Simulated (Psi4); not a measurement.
**PBE/aug-cc-pVDZ run of BNH3Cl (SMILES NBCl)**

What is the vertical singlet–triplet gap of BNH3Cl at PBE/aug-cc-pVDZ? 

The calculation is run with Psi4 1.11.

5 further runs of the same task are left out: 2 that didn't finish, 3 set aside as unsound or not needed. Runs told in other sessions of the task aren't counted.

## 1. The system as given

BNH3Cl has 6 atoms, charge 0, and is taken as a singlet. As SMILES, `NBCl`. Geometry: relaxed at PBE0-D4/def2-TZVP.

Bond lengths: N1–B2 1.383 Å, B2–Cl3 1.768 Å, N1–H4 1.005 Å, N1–H5 1.006 Å, B2–H6 1.191 Å. Angles: N1–B2–Cl3 119.7°, N1–B2–H6 121.5°, Cl3–B2–H6 118.8°, B2–N1–H4 122.2°, B2–N1–H5 123.2°, H4–N1–H5 114.7°.

## 2. Energy and gradient at PBE/aug-cc-pVDZ

The input, bclh3n.xyz:

```xyz
6
BClH3N
N     -0.395600    -0.007800    -0.658000
B      0.369600    -0.158900     0.483700
Cl     0.529900     1.189300     1.616000
H     -0.511800    -0.749300    -1.326600
H     -0.878600     0.844500    -0.888200
H      0.928800    -1.181900     0.727100
```

The input, run.py:

```python
import psi4

psi4.set_memory(2200000000)
psi4.set_num_threads(1)
psi4.core.set_output_file('run.log', False)

with open('bclh3n.xyz') as f:
    atoms = ''.join(f.readlines()[2:])
m = psi4.geometry('0 1\n' + atoms + 'symmetry c1')

options = {'basis': 'aug-cc-pVDZ', 'puream': True, 'e_convergence': 1e-09, 'd_convergence': 1e-08, 'scf_type': 'pk', 'dft_radial_points': 99, 'dft_spherical_points': 590}
psi4.set_options(options)

energy_value, wavefunction = psi4.gradient("pbe", return_wfn=True)
psi4.oeprop(wavefunction, "QUADRUPOLE", "WIBERG_LOWDIN_INDICES", "MULLIKEN_CHARGES")
print('gradient / Eh bohr^-1')
print(energy_value.np.round(6))
print(f'energy = {wavefunction.energy():.10f} Eh')
```

Started as:

```console
$ python run.py
```

run.log:

```text
[...]
  Running in c1 symmetry.
[...]
  Nuclear repulsion =   85.398153537645072
[...]
  Multiplicity = 1
[...]
  Nalpha       = 16
  Nbeta        = 16
[...]
    Number of basis functions: 100
[...]
   @RKS iter   1:  -540.93044667517574    3.16856e-02   9.93062e-03 ADIIS/DIIS
[...]
   @RKS iter  12:  -541.40851331135843   -3.97904e-12   3.64145e-09 DIIS
[...]
    Orbital Energies [Eh]
    ---------------------
    Doubly Occupied:
       1A   -100.668027     2A    -14.016948     3A     -9.168458
       4A     -6.989986     5A     -6.984150     6A     -6.982472
       7A     -6.547228     8A     -0.818602     9A     -0.748888
      10A     -0.488638    11A     -0.483016    12A     -0.388974
      13A     -0.330226    14A     -0.315006    15A     -0.265498
      16A     -0.260934
[...]
  @RKS Final Energy:  -541.40851331135843
   => Energetics <=
    Nuclear Repulsion Energy =             85.3981535376450722
    One-Electron Energy =                -914.2721864419796702
    Two-Electron Energy =                 327.5328671721042610
    DFT Exchange-Correlation Energy =     -40.0673475791280964
    Empirical Dispersion Energy =           0.0000000000000000
    VV10 Nonlocal Energy =                  0.0000000000000000
    Total Energy =                       -541.4085133113584334
[...]
  -Total Gradient:
     Atom            X                  Y                   Z
    ------   -----------------  -----------------  -----------------
       1        0.000515355310    -0.000068400027     0.000783215782
       2       -0.003199965857     0.002915122489    -0.003278929111
       3       -0.000854391446    -0.007207167774    -0.006060286545
       4        0.001187127445     0.008089559663     0.007153752311
       5        0.005338347101    -0.009387835817     0.002575774548
       6       -0.002992704382     0.005652345721    -0.001187748648
[...]
 Multipole Moments:
 ------------------------------------------------------------------------------------
     Multipole            Electronic (a.u.)      Nuclear  (a.u.)        Total (a.u.)
 ------------------------------------------------------------------------------------
 L = 1.  Multiply by 2.5417464519 to convert [e a0] to [Debye]
 Dipole X            :          1.0602455           -1.5168329           -0.4565874
 Dipole Y            :          2.2646653           -2.5325794           -0.2679141
 Dipole Z            :          3.1834921           -4.0964306           -0.9129385
 Magnitude           :                                                    1.0553230
 L = 2.  Multiply by 1.3450342976 to convert [e a0^2] to [Debye ang]
 Quadrupole XX       :        -42.6830752           23.7531598          -18.9299154
 Quadrupole XY       :        -16.6031554           16.6493422            0.0461868
[...]
  Mulliken Charges: (a.u.)
   Center  Symbol    Alpha    Beta     Spin     Total
       1     N     3.41064  3.41064  0.00000  0.17871
       2     B     2.69273  2.69273  0.00000 -0.38545
       3    CL     8.61968  8.61968  0.00000 -0.23935
       4     H     0.53869  0.53869  0.00000 -0.07738
       5     H     0.50982  0.50982  0.00000 -0.01964
       6     H     0.22845  0.22845  0.00000  0.54311
   Total alpha = 16.00000, Total beta = 16.00000, Total charge = -0.00000
  Wiberg Bond Indices using Orthogonal Lowdin Orbitals:
[...]
```

The script printed:

```text
gradient / Eh bohr^-1
[[ 5.150e-04 -6.800e-05  7.830e-04]
 [-3.200e-03  2.915e-03 -3.279e-03]
 [-8.540e-04 -7.207e-03 -6.060e-03]
 [ 1.187e-03  8.090e-03  7.154e-03]
 [ 5.338e-03 -9.388e-03  2.576e-03]
 [-2.993e-03  5.652e-03 -1.188e-03]]
energy = -541.4085133114 Eh
```

It took 19 s on 1 thread of AMD EPYC 9R45 (Zen 5), shared host; peak memory 0.99 GiB.

## 3. The triplet, same level

The input, job.inp:

```
memory 2200 mb

molecule m {
  0 3
  N     -0.395600    -0.007800    -0.658000
  B      0.369600    -0.158900     0.483700
  Cl     0.529900     1.189300     1.616000
  H     -0.511800    -0.749300    -1.326600
  H     -0.878600     0.844500    -0.888200
  H      0.928800    -1.181900     0.727100
  symmetry c1
  no_reorient
  no_com
}

set {
  reference uks
  puream true
  e_convergence 1e-09
  d_convergence 1e-08
  scf_type pk
  dft_radial_points 99
  dft_spherical_points 590
  maxiter 100
}

e_tot, wfn = gradient('pbe/aug-cc-pVDZ', return_wfn=True)
oeprop(wfn, 'WIBERG_LOWDIN_INDICES', 'QUADRUPOLE', 'DIPOLE', title='PBE')
```

Started as:

```console
$ psi4 -n 1 job.inp job.out
```

job.out (excerpt; [...] marks lines left out):

```text
[...]
  Running in c1 symmetry.
[...]
  Nuclear repulsion =   85.398153537645058
[...]
  Multiplicity = 3
[...]
  Nalpha       = 17
  Nbeta        = 15
[...]
    Number of basis functions: 100
[...]
   @UKS iter   1:  -540.41936778797640    5.42764e-01   1.17160e-02 ADIIS/DIIS
[...]
   @UKS iter  44:  -541.18969381966485   -1.44382e-11   6.19883e-09 DIIS
[...]
   @S^2 Observed:                2.004358424E+00
[...]
  @UKS Final Energy:  -541.18969381966485
   => Energetics <=
    Nuclear Repulsion Energy =             85.3981535376450580
    One-Electron Energy =                -913.3870715017884550
    Two-Electron Energy =                 326.8354503630154113
    DFT Exchange-Correlation Energy =     -40.0362262185368039
    Empirical Dispersion Energy =           0.0000000000000000
    VV10 Nonlocal Energy =                  0.0000000000000000
    Total Energy =                       -541.1896938196648534
  UHF NO Occupations:
  HONO-2 :   15  A 1.9990860
  HONO-1 :   16  A 1.0000000
[...]
  -Total Gradient:
     Atom            X                  Y                   Z
    ------   -----------------  -----------------  -----------------
       1        0.050922021446    -0.019845039311     0.077636290027
       2       -0.063692632063     0.031339737432    -0.076028953109
       3        0.000291015826    -0.019614974824    -0.010305965309
       4        0.001071095122     0.009077401472     0.010931096570
       5        0.012582279236    -0.009841508030     0.002956687786
       6       -0.001180214022     0.008878070669    -0.005203742155
[...]
 Multipole Moments:
 ------------------------------------------------------------------------------------
     Multipole            Electronic (a.u.)      Nuclear  (a.u.)        Total (a.u.)
 ------------------------------------------------------------------------------------
 L = 1.  Multiply by 2.5417464519 to convert [e a0] to [Debye]
[...]
```

Wall time 67 s (1 thread of AMD EPYC 9R45 (Zen 5), shared host); peak memory 0.99 GiB.

## 4. Results

Level: PBE/aug-cc-pVDZ.

| quantity | value |
| --- | --- |
| singlet: total energy | -541.40851 Eh |
| singlet: dipole moment | 2.68 D |
| singlet: HOMO energy | -7.10 eV |
| singlet: LUMO energy | -0.89 eV |
| singlet: HOMO–LUMO gap | 6.21 eV |
| singlet: largest force on an atom | 0.571 eV/Å |
| triplet: total energy | -541.18969 Eh |
| triplet: dipole moment | 3.79 D |
| triplet: HOMO energy (highest over α and β) | -1.46 eV |
| triplet: ⟨S²⟩ | 2.004 |
| triplet: largest force on an atom | 5.349 eV/Å |
| vertical energy of the triplet above the singlet | 5.954 eV |

What this shows: At this shape the triplet lies 5.95 eV (575 kJ/mol) above the singlet. The largest force (singlet) is 0.57 eV/Å: the shape isn't a stationary point for this species at this level. Mulliken charges (singlet) run from -0.39 on B2 to +0.54 on H6; in a basis this large or diffuse they mean little.
